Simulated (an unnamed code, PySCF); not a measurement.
This unnamed-code input computes a CCSD(T)/cc-pVDZ energy:

Unnamed-code input:
```yaml
crystal:
  periodic: [false, false, false]
  atoms:
    - {symbol: N, position_ang: [-0.00000000, -0.00000000, -0.61062679]}
    - {symbol: O, position_ang: [0.00000000, 0.00000000, 0.53429844]}
basis:
  gaussian:
    orbitals: cc-pVDZ
magnetization: {spin_polarized: true, initial_magnetization: 1}
correlation: {method: ccsd_t, electrons: outside_noble_gas}
```

### Question
Write an input for the same energy in PySCF and say what it gives.

### Answer

```python
from pyscf import gto, scf, mp, cc as ccmod

mol = gto.M(
    atom='''
    N    -0.00000000   -0.00000000   -0.61062679
    O     0.00000000    0.00000000    0.53429844
    ''',
    basis='cc-pvdz',
    charge=0,
    spin=1,
    symmetry='C2v',
    verbose=4,
)

mf = scf.UHF(mol)
mf.conv_tol = 1e-10
mf.max_cycle = 100
mf.kernel()
mp2 = mp.MP2(mf, frozen=2).run()
cc = ccmod.CCSD(mf, frozen=2)
cc.max_cycle = 100
cc.kernel()
et = cc.ccsd_t()
print(f'E(CCSD(T)) = {cc.e_tot + et:.9f}')
```
It gives -129.59758 Eh, and the unnamed code -129.59758 Eh, a difference of 0.00 mEh.
